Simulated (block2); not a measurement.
# [CH3]− (SMILES [CH3-]) at DMRG/STO-3G, part 2 of 2

block2 0.5.4. The steps go on from the part before.

### Step 3. The triplet: a single-point energy at DMRG/STO-3G

Contents of dmrg.py:

```python
import numpy as np
from pyscf import cc, dft, gto, lo, mcscf, mp, scf
from pyblock2._pyscf.ao2mo import integrals as itg
from pyblock2.driver.core import DMRGDriver, SymmetryTypes

mol = gto.M(atom="""
C     -0.27656142    -0.29341778     0.49361536
H      0.25426265     1.70094248     0.87919508
H     -1.48020358    -0.20286210    -1.22420238
H      1.50250234    -1.20466261    -0.14864586
""", basis="sto-3g", unit="bohr", charge=-1, spin=2, verbose=3, max_memory=2000)
print("nao = %d" % (mol.nao))
mf = scf.ROHF(mol)
mf.conv_tol = 1e-10
mf.max_cycle = 200
mf.kernel()
if not mf.converged:
    mf = mf.newton().run(mf.mo_coeff, mf.mo_occ)
print(f"reference energy = {mf.e_tot:.10f}")
# single-reference ladder for comparison
ref = scf.UHF(mol).run(mf.make_rdm1(), conv_tol=1e-10)
pt = mp.MP2(ref, frozen=1).run()
mycc = cc.CCSD(ref, frozen=1)
mycc.max_cycle = 150
mycc.kernel()
print("MP2 total energy = %.10f" % (pt.e_tot))
if mycc.converged:
    print(f"E(CCSD) = {mycc.e_tot:.10f}")
    print("CCSD(T) total energy = %.10f" % (mycc.e_tot + mycc.ccsd_t()))
# a few density functionals on the same geometry and basis
ks = dft.UKS(mol, xc="camb3lyp").set(conv_tol=1e-9, verbose=3).run(mf.make_rdm1())
if ks.converged:
    print("E(CAM-B3LYP) = %.8f" % (ks.e_tot))
ks = dft.UKS(mol, xc="m062x").set(conv_tol=1e-9, verbose=3).run(mf.make_rdm1())
if ks.converged:
    print("E(M06-2X) = %.8f" % (ks.e_tot))
ks = dft.UKS(mol, xc="wb97x").set(conv_tol=1e-9, verbose=3).run(mf.make_rdm1())
if ks.converged:
    print(f"E(wB97X) = {ks.e_tot:.8f}")
ks = dft.UKS(mol, xc="lda,vwn5").set(conv_tol=1e-9, verbose=3).run(mf.make_rdm1())
if ks.converged:
    print(f"E(SVWN5) = {ks.e_tot:.8f}")
ks = dft.UKS(mol, xc="pbe0").set(conv_tol=1e-9, verbose=3).run(mf.make_rdm1())
if ks.converged:
    print(f"E(PBE0) = {ks.e_tot:.8f}")
# split localisation
mo = mf.mo_coeff.copy()
for a, b in ((1, 4), (6, 8)):
    if b - a > 1:
        mo[:, a:b] = lo.PM(mol, mo[:, a:b]).kernel()
mf.mo_coeff = mo
ncas, n_elec, spin, ecore, h1e, g2e, orb_sym = itg.get_rhf_integrals(mf, ncore=1, ncas=7, pg_symm=False, g2e_symm=1)
dmrg = DMRGDriver(scratch="./tmp", symm_type=SymmetryTypes.SU2, stack_mem=1500 << 20, n_threads=1)
# order the orbitals along the chain
idx = dmrg.orbital_reordering(h1e, g2e, method="fiedler")
print("orbital order:", idx.tolist())
h1e = h1e[np.ix_(idx, idx)]
g2e = g2e[np.ix_(idx, idx, idx, idx)]
orb_sym = np.array(orb_sym)[idx]
dmrg.initialize_system(n_sites=ncas, n_elec=n_elec, spin=spin, orb_sym=orb_sym)
mpo = dmrg.get_qc_mpo(h1e=h1e, g2e=g2e, ecore=ecore, iprint=0)
occs = np.array([1.9] * 3 + [1.0] * 2 + [0.1] * 2)[idx]
psi = dmrg.get_random_mps(tag="GS", bond_dim=50, nroots=1, occs=occs)
bond_dims = [50] * 2 + [100] * 4
noises = [0.0001] * 2 + [1e-05] * 4 + [0]
thrds = [1e-09] * 6
e = dmrg.dmrg(mpo, psi, n_sweeps=12, tol=1e-06, bond_dims=bond_dims, noises=noises, thrds=thrds, iprint=1)
ms, dws, es = dmrg.get_dmrg_results()
print("max discarded weight = %.3e" % (dws[-1]))
print("final energy = %.10f" % (e))
# exact diagonalisation in the same space
ci = mcscf.CASCI(mf, 7, (5, 3))
ci.fix_spin_(ss=2)
ci.fcisolver.conv_tol = 1e-10
ci.fcisolver.max_cycle = 200
ci.kernel()
print("E(FCI) = %.10f" % (ci.e_tot))
```

Launch:

```bash
python dmrg.py
```

What it wrote:

```text
nao = 8
converged SCF energy = -38.416831697238
reference energy = -38.4168316972
converged SCF energy = -38.4196053993671  <S^2> = 2.0104944  2S+1 = 3.0069881
E(UMP2) = -38.4489679391277  E_corr = -0.0293625397605516
E(SCS-UMP2) = -38.4537346288059  E_corr = -0.0341292294387325
UCCSD not converged
E(UCCSD) = -38.46574950752728  E_corr = -0.04614410816016487
MP2 total energy = -38.4489679391

WARN: HOMO 0.692326586462864 >= LUMO 0.5193685919934

WARN: HOMO 0.700026637126111 >= LUMO 0.538707125402832

WARN: HOMO 0.696013406714615 >= LUMO 0.533687835992812

WARN: HOMO 0.696076214930079 >= LUMO 0.534859480980797

WARN: HOMO 0.696029496361146 >= LUMO 0.534521540412949

WARN: HOMO 0.696036112213039 >= LUMO 0.534540766710486

WARN: HOMO 0.696008440195215 >= LUMO 0.53454616065852

WARN: HOMO 0.696019339843844 >= LUMO 0.534540391405151

WARN: HOMO 0.696018125123622 >= LUMO 0.534541533781139

converged SCF energy = -38.7009954419677  <S^2> = 2.0012563  2S+1 = 3.0008374
E(CAM-B3LYP) = -38.70099544

WARN: HOMO 0.700785443683928 >= LUMO 0.544910770296341

WARN: HOMO 0.706408306468325 >= LUMO 0.564666611488236

WARN: HOMO 0.702996480184578 >= LUMO 0.55966607599096

WARN: HOMO 0.703710448692541 >= LUMO 0.561358997296104

WARN: HOMO 0.703861222800618 >= LUMO 0.560990630348589

WARN: HOMO 0.703825316396207 >= LUMO 0.561115817312997

WARN: HOMO 0.703812622507249 >= LUMO 0.56109343431827

WARN: HOMO 0.703823156271857 >= LUMO 0.561087168143745

WARN: HOMO 0.703821563797991 >= LUMO 0.561091051755562

converged SCF energy = -38.7186779673668  <S^2> = 2.0018127  2S+1 = 3.0012082
E(M06-2X) = -38.71867797

WARN: HOMO 0.65927145768006 >= LUMO 0.551077277100565

WARN: HOMO 0.665907529275387 >= LUMO 0.572462619710606

WARN: HOMO 0.662184048479372 >= LUMO 0.570008966856591

WARN: HOMO 0.66250317981275 >= LUMO 0.57226859433226

WARN: HOMO 0.66245363866074 >= LUMO 0.571180755722663

WARN: HOMO 0.662278000317754 >= LUMO 0.571460830362799

WARN: HOMO 0.662342744453477 >= LUMO 0.57142393629698

WARN: HOMO 0.662330490047485 >= LUMO 0.571428072290216

WARN: HOMO 0.662332700069266 >= LUMO 0.57142739711323

converged SCF energy = -38.7188246976932  <S^2> = 2.0018014  2S+1 = 3.0012007
E(wB97X) = -38.71882470

WARN: HOMO 0.788380682397612 >= LUMO 0.395564359614629

WARN: HOMO 0.801902632843096 >= LUMO 0.448199505397923

WARN: HOMO 0.817171381330161 >= LUMO 0.428804610288079

WARN: HOMO 0.812072183597704 >= LUMO 0.416055541857093

WARN: HOMO 0.8150334278934 >= LUMO 0.422165100456759

WARN: HOMO 0.812571916554699 >= LUMO 0.422066455301221

WARN: HOMO 0.813995040629404 >= LUMO 0.421678418337567

WARN: HOMO 0.814063036922405 >= LUMO 0.421702113858581

WARN: HOMO 0.814436905735187 >= LUMO 0.421574137620797

WARN: HOMO 0.812084406989779 >= LUMO 0.421569297239984

WARN: HOMO 0.811884151871197 >= LUMO 0.421006641310099

WARN: HOMO 0.812092766393091 >= LUMO 0.421066395744238

WARN: HOMO 0.814215441395312 >= LUMO 0.421273978037268

WARN: HOMO 0.812474289092822 >= LUMO 0.421653864212302

WARN: HOMO 0.813247444599044 >= LUMO 0.421043519582222

WARN: HOMO 0.811355402842289 >= LUMO 0.422465321878143

WARN: HOMO 0.811511336043185 >= LUMO 0.422905516668019

WARN: HOMO 0.814265086589096 >= LUMO 0.423520862613936

WARN: HOMO 0.810310679366403 >= LUMO 0.422350330432375

WARN: HOMO 0.814378028881226 >= LUMO 0.422250405237292

WARN: HOMO 0.81460135011925 >= LUMO 0.422197130714396

WARN: HOMO 0.813844282346804 >= LUMO 0.422302870692247

WARN: HOMO 0.813556821409364 >= LUMO 0.422144811524665

WARN: HOMO 0.812165078273176 >= LUMO 0.421991032725

WARN: HOMO 0.813197596202109 >= LUMO 0.421660138683975

WARN: HOMO 0.814817874279331 >= LUMO 0.422079227940831

WARN: HOMO 0.814274431976627 >= LUMO 0.422291822074856

WARN: HOMO 0.812727339040215 >= LUMO 0.421759189291267

WARN: HOMO 0.813181403289384 >= LUMO 0.422175096340311

WARN: HOMO 0.814047020092656 >= LUMO 0.423678894608709

WARN: HOMO 0.814260573589459 >= LUMO 0.422705905227806

WARN: HOMO 0.814764591314854 >= LUMO 0.422747313679241

WARN: HOMO 0.814794807349405 >= LUMO 0.422272222651635

WARN: HOMO 0.814884415708918 >= LUMO 0.422314428891886

WARN: HOMO 0.812759619254864 >= LUMO 0.421159335822343

WARN: HOMO 0.811041308379726 >= LUMO 0.421519919908029

WARN: HOMO 0.813196971155968 >= LUMO 0.422020952490417

WARN: HOMO 0.814551561643264 >= LUMO 0.421928161666636

WARN: HOMO 0.812309314293053 >= LUMO 0.421156344287214

WARN: HOMO 0.811982912091276 >= LUMO 0.421324767026021

WARN: HOMO 0.810192840176406 >= LUMO 0.421013257098578

WARN: HOMO 0.8084786734114 >= LUMO 0.420768059805051

WARN: HOMO 0.811516849881885 >= LUMO 0.420425854171669

WARN: HOMO 0.808981816202256 >= LUMO 0.420246970767743

WARN: HOMO 0.806337938229207 >= LUMO 0.421077266483548

WARN: HOMO 0.808218701493885 >= LUMO 0.420597233423678

WARN: HOMO 0.810755958315517 >= LUMO 0.420354613071889

WARN: HOMO 0.809255857381761 >= LUMO 0.420461003041534

WARN: HOMO 0.808872707650244 >= LUMO 0.420691548155384

WARN: HOMO 0.810099972272562 >= LUMO 0.420725424074772

SCF not converged.
SCF energy = -38.2966042422646 after 50 cycles  <S^2> = 2.0017072  2S+1 = 3.0011379

WARN: HOMO 0.748101768772502 >= LUMO 0.480740257773823

WARN: HOMO 0.75740235032232 >= LUMO 0.50420211718349

WARN: HOMO 0.75255754596542 >= LUMO 0.496211903581977

WARN: HOMO 0.753027129829891 >= LUMO 0.497203314650022

WARN: HOMO 0.752887893273955 >= LUMO 0.497079320898083

WARN: HOMO 0.752954566434213 >= LUMO 0.497069514502747

WARN: HOMO 0.752944839136057 >= LUMO 0.497068925983625

WARN: HOMO 0.752945682874455 >= LUMO 0.497067543783349

WARN: HOMO 0.752945457003363 >= LUMO 0.49706778643768

converged SCF energy = -38.6794053855609  <S^2> = 2.0013426  2S+1 = 3.0008949
E(PBE0) = -38.67940539
orbital order: [1, 6, 2, 4, 3, 5, 0]

Sweep =    0 | Direction =  forward | Bond dimension =   50 | Noise =  1.00e-04 | Dav threshold =  1.00e-09
Time elapsed =      0.104 | E =     -38.4632117733 | DW = 7.21763e-08

Sweep =    1 | Direction = backward | Bond dimension =   50 | Noise =  1.00e-04 | Dav threshold =  1.00e-09
Time elapsed =      0.229 | E =     -38.4663137795 | DE = -3.10e-03 | DW = 2.89475e-07

Sweep =    2 | Direction =  forward | Bond dimension =  100 | Noise =  1.00e-05 | Dav threshold =  1.00e-09
Time elapsed =      0.369 | E =     -38.4663173057 | DE = -3.53e-06 | DW = 1.84996e-10

Sweep =    3 | Direction = backward | Bond dimension =  100 | Noise =  1.00e-05 | Dav threshold =  1.00e-09
Time elapsed =      0.500 | E =     -38.4663173057 | DE = 6.57e-14 | DW = 7.73268e-11

Sweep =    4 | Direction =  forward | Bond dimension =  100 | Noise =  1.00e-05 | Dav threshold =  1.00e-09
Time elapsed =      0.643 | E =     -38.4663173057 | DE = -1.78e-14 | DW = 1.84992e-10

Sweep =    5 | Direction = backward | Bond dimension =  100 | Noise =  1.00e-05 | Dav threshold =  1.00e-09
Time elapsed =      0.774 | E =     -38.4663173057 | DE = 1.07e-13 | DW = 7.73266e-11

Sweep =    6 | Direction =  forward | Bond dimension =  100 | Noise =  0.00e+00 | Dav threshold =  1.00e-07
Time elapsed =      0.888 | E =     -38.4663173057 | DE = -7.11e-15 | DW = 5.72838e-20

max discarded weight = 5.728e-20
final energy = -38.4663173057
CASCI E = -38.4663181014215  E(CI) = -13.0975685557256  S^2 = 2.0000000
E(FCI) = -38.4663181014
```

Run time: 11 s. Hardware: 1 thread of Arm Neoverse N1, shared host; peak memory 0.25 GiB.

### Step 4. Summary of results

This closing draws on all 2 parts.

Level: DMRG/STO-3G, 1 core orbital frozen.

| quantity | value |
| --- | --- |
| run 1, DMRG/STO-3G: total energy | -38.89114 Eh |
| triplet: total energy | -38.46632 Eh |
| vertical energy of the triplet above the singlet | 11.560 eV |

**Reading.** At this shape the triplet lies 11.56 eV (1115 kJ/mol) above the singlet. For an anion a state so high probably lies above electron detachment. In a minimal basis such a difference can be off by several eV, whatever the method.
